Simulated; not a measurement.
The same path of CH₆BN (9 atoms, charge 0, multiplicity 1) was run twice with different band settings. Lost on the way: B1–H2, B1–C3. Made: H2–C3.

Computed with RKS B3LYP-D4/6-31G*.

Relaxed end points:

```xyz
9
Properties=species:S:1:pos:R:3
B 0.117 -0.183 0.314
H -0.142 -0.589 1.416
C 1.607 0.080 -0.136
H 2.174 -0.863 -0.139
H 1.702 0.526 -1.135
H 2.125 0.735 0.577
N -0.963 0.039 -0.546
H -1.924 -0.127 -0.283
H -0.859 0.382 -1.492
```

```xyz
9
Properties=species:S:1:pos:R:3
B -1.448 -0.152 0.808
H 1.248 0.068 0.936
C 1.976 0.111 0.120
H 1.952 -0.828 -0.441
H 1.734 0.948 -0.543
H 2.979 0.259 0.531
N -1.517 -0.139 -0.578
H -2.394 -0.192 -1.090
H -0.693 -0.076 -1.169
```

Common settings: movable images 5; climbing image yes; optimiser quadratic models (default); start path through a guess of the saddle point; force threshold 0.03 eV/Å; iteration limit 60; end points relaxed.

| run | spring |
| --- | --- |
| 1 | 5.0 eV/Å² |
| 2 | 0.1 eV/Å² |

**Question.** What does each run give, and how far can it be trusted?

**Answer.** Run 1: converged after 27 iterations, highest image 4.373 eV above the first end. Neighbouring images differ by up to 3.5 eV, so the band resolves the path poorly. A vibrational analysis at the climbing image gives one clearly imaginary mode, 1186i cm⁻¹: a first-order saddle point.
Run 2: converged after 28 iterations, highest image 4.373 eV above the first end. Beside the main top the profile has a ripple of under 15 meV (maxima at images 3, 5), which may be a very shallow well or noise. Neighbouring images differ by up to 3.7 eV, so the band resolves the path poorly. Another band between the same ends (5 images) ends at a top of the same energy, where a vibrational analysis finds 1 clearly imaginary mode.
The orbitals stay closed-shell, which can raise the energy where a bond breaks towards radicals; this wasn't checked here.

Wall times: B3LYP-D4/6-31G* relaxation (2 runs, 9 atoms), 11 to 34 s each; B3LYP-D4/6-31G* vibrational analysis, 65 s; B3LYP-D4/6-31G* path search (2 runs, 9 atoms), 3.6 to 3.7 min each. They ran on one thread of Arm Neoverse V1. Launch command: `dft run input.yaml --threads 1 --pin off --max-ram 2048MiB --backend cpu --events-out ev --progress --plain --runs-dir out`. Each time covers all that its run computed. The hosts were shared with other jobs. The program was a development build.
